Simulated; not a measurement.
C₄H₇N (`C=C=C(C)N`) at its PBE0-D4/def2-TZVP geometry, where that method's forces vanish. Total charge 0; spin multiplicity 1.

```xyz
12

C    -1.9476    0.9968   -0.6844
C    -0.8546    0.4668   -0.2161
C     0.2168   -0.1210    0.2563
C     1.1620   -0.8712   -0.6299
N     0.5362   -0.1682    1.6227
H    -1.9740    2.0148   -1.0676
H    -2.8851    0.4446   -0.7143
H     2.1694   -0.4448   -0.5660
H     0.8391   -0.8313   -1.6683
H     1.2243   -1.9164   -0.3137
H    -0.0097    0.4694    2.1828
H     1.5232   -0.0395    1.7985
```

(1) What forces (eV/Å) does ωB97M-V/def2-TZVPP give on these atoms in the Gaussian-basis code of the program? (Estimate.)

Results:

(1) The program gave:
```
C1  -0.211  0.107 -0.087
C2   0.102 -0.057  0.057
C3  -0.184  0.087 -0.220
C4   0.163 -0.130 -0.130
N5   0.069  0.021  0.293
H6   0.030 -0.106  0.054
H7   0.120  0.035  0.008
H8  -0.087 -0.032 -0.002
H9   0.024 -0.004  0.070
H10 -0.010  0.092 -0.024
H11  0.037 -0.020 -0.013
H12 -0.052  0.005 -0.006
```

Wall-clock times of runs on this molecule (12 atoms): B97M-V/def2-TZVPP single point, 4.3 s; PBE0-D4/def2-TZVP vibrational analysis, 93 s. They ran on 4 threads of Intel Xeon Platinum 8581C. The hosts were shared with other jobs. The program was a development build.
